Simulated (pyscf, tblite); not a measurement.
**Routes from H₂S (SMILES S) + GeH₂ (SMILES [GeH2]) [singlet]**

Candidate steps break at most two bonds and form at most two. Each was searched with GFN2-xTB (tblite) first. Structures and frequencies: ωB97X-D3(BJ)/def2-SVP in PySCF. Energies: ωB97M-D3(BJ)/def2-TZVP, kJ/mol, from the separated reactants, singlet surface; ΔG‡ with ideal gas, 1 atm, RRHO with modes under 100 cm⁻¹ raised to 100, one conformer, R ln 2 for chiral ones without a mode under 150 cm⁻¹.

```
products                                type   ΔE‡      ΔE  ΔG‡ 298 K  ΔG‡ 900 K  ν‡ (cm⁻¹)
----------------------  --------------------  ----  ------  ---------  ---------  ---------
HS–GeH: [singlet] + H₂  four-centre exchange   0.0   -97.5       43.1      128.0      1228i
HS–GeH₃                            insertion  26.9  -198.8       68.4      148.4      1148i
```

Row 1: On the reactant side the descent ends in an adduct with a Ge–S contact, 77.7 kJ/mol under the separated species and 64.4 kJ/mol under the saddle at ωB97X-D3(BJ)/def2-TZVP. Row 2: On the reactant side the descent ends in an adduct with a Ge–S contact, 76.3 kJ/mol under the separated species and 87.8 kJ/mol under the saddle at ωB97X-D3(BJ)/def2-TZVP. 

Candidates for which no direct saddle was found, with how the search ended (this doesn't prove that none exists):
- S=GeH₂ + H₂: search ended on a saddle between other species

Plain bond fissions and candidates not yet searched are not listed, and one of them may be faster. Each barrier is that of the saddle found; lower ones may exist. Elements up to Kr have no core potential and no relativistic terms here.
